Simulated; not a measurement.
We consider fcc Pd, described by PBE (PAW).

A relaxed, unreconstructed slab of the (310) face has 20 atoms, two equal faces of 24.610 Å² each and an energy of -139452.0283 eV. A bulk cell of 10 atoms with the same orientation and in-plane k mesh has -69728.5483 eV. Energies are extrapolated to zero smearing.

Settings: plane-wave cutoff 500 eV, 14×10×1 k mesh (along the axes of the cell as run), Fermi–Dirac smearing 0.1 eV, scalar-relativistic PAW data made under PBE.

Worked out: γ = (E_slab − N E_bulk per atom)/2A = [-139452.0283 − 20 × (-69728.5483/10)]/(2 × 24.610) = 0.1030 eV/Å². With 16.022 J/m² per eV/Å² this is 1.65 J/m², or 2.53 eV per surface cell and face.

The program is a quantum-chemistry and plane-wave code.
